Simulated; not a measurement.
Worked example: the barrier

An elementary step of C2H6FNO, singlet (C₂H₅NO (CC(N)=O) + HF → C₂H₅NO (C=C(N)O) + HF; bonds formed: H1–F7, O5–H6; bonds broken: H1–C2, H6–F7). “Start” is the structure reached by relaxing down from the saddle towards the reactants; PBE0-D4/def2-TZVP structures. The saddle:

H1  (0.284, 0.160, 1.570)
C2  (0.570, -0.706, 0.518)
C3  (-0.072, 0.088, -0.457)
N4  (-0.855, -0.384, -1.421)
O5  (-0.004, 1.390, -0.397)
H6  (0.200, 1.598, 0.583)
F7  (0.239, 1.230, 2.039)
H8  (1.634, -0.492, 0.611)
H9  (0.337, -1.765, 0.506)
H10  (-1.434, 0.249, -1.947)
H11  (-0.898, -1.368, -1.606)
(Å)

Computed with an electronic-structure code (basis: def2-TZVPP and def2-QZVPP); correlated methods freeze the cores.

Energies in eV:

| quantity | saddle | start |
| --- | --- | --- |
| Hartree–Fock, triple zeta (X = 3) | -8382.99579 | -8385.17644 |
| Hartree–Fock, quadruple zeta (X = 4) | -8383.37347 | -8385.56298 |
| MP2 correlation, X = 3 | -29.06530 | -28.53517 |
| MP2 correlation, X = 4 | -31.30430 | -30.76585 |
| CCSD(T) correlation, X = 3 | -30.73663 | -30.24698 |

Question: Work out the barrier at the basis limit: extrapolate Hartree–Fock as E(X) = E∞ + A exp(−7.88 √X) and the MP2 correlation as E(X) = E∞ + B X^−2.97 (the exponents that Neese and Valeev fitted for def2-TZVPP and QZVPP), then add CCSD(T) − MP2 in triple zeta.

Answer: Each step is linear, so take the differences first (saddle − start): Hartree–Fock 2.18065 (X = 3) and 2.18951 (X = 4); MP2 correlation -0.53013 and -0.53845; CCSD(T) correlation -0.48965.
Two points give E∞ = E(4) + w [E(4) − E(3)], with w = 1/(exp(7.88 (2 − √3)) − 1) = 0.1377 for Hartree–Fock and w = 1/((4/3)^2.97 − 1) = 0.7407 for the correlation.
Hartree–Fock: 2.18951 + 0.1377 × 0.00886 = 2.1907 eV.
MP2 correlation: -0.53845 + 0.7407 × (-0.00832) = -0.5446 eV.
CCSD(T) − MP2: -0.48965 − (-0.53013) = 0.0405 eV.
Sum: 2.1907 + (-0.5446) + 0.0405 = 1.6866 eV, or 38.89 kcal/mol. Plain CCSD(T) in triple zeta gives 1.6910 eV, so the larger basis shifts the result by -0.0044 eV.

No T1 diagnostic of these runs exceeds 0.015.

For scale, one of the runs: CCSD(T)/def2-TZVPP, 239 basis functions (an equivalent command: `dft run in.yaml --threads 4`). The run took 2.5 min on 4 CPU threads (shared host), with 5 GiB of host memory at its peak.
